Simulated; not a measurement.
# 1T (CdI2-type) ZrS2

Method: PBE (PAW).

Cell: relaxed at this level.

- interlayer binding energy = 0.7 meV/Å²
- layer repeat distance = 6.768 Å
- gap between the layers = 3.872 Å

Note: the cell comes from a level without a dispersion term, which matters for the spacing of layers, chains or molecules; the cell has widely spaced layers and the level no dispersion term, so their spacing and the moduli can rest on weak binding.

Spin–orbit coupling is not included.

The result took around 2.6 core-minutes (rough).
